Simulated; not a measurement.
Antifluorite Na₂Se was calculated with r²SCANh (plane waves, PAW).

Settings: plane-wave cutoff 520 eV, 6×6×6 k mesh, Fermi–Dirac smearing 0.01 eV, scalar-relativistic PAW data made under PBE.

The cell is scaled about its equilibrium volume:

```csv
V (Å³/atom),P (GPa),direct gap at Γ (eV)
24.613,1.53,3.355
25.261,0.72,3.270
26.009,-0.10,3.178
26.556,-0.62,3.113
27.204,-1.16,3.041
```

A straight line through the gaps at Γ against ln V gives a volume deformation potential dE_g(Γ)/d ln V of -3.1 eV: the gap at Γ widens under compression.

Spin–orbit coupling is not included.

The program is an electronic-structure code.
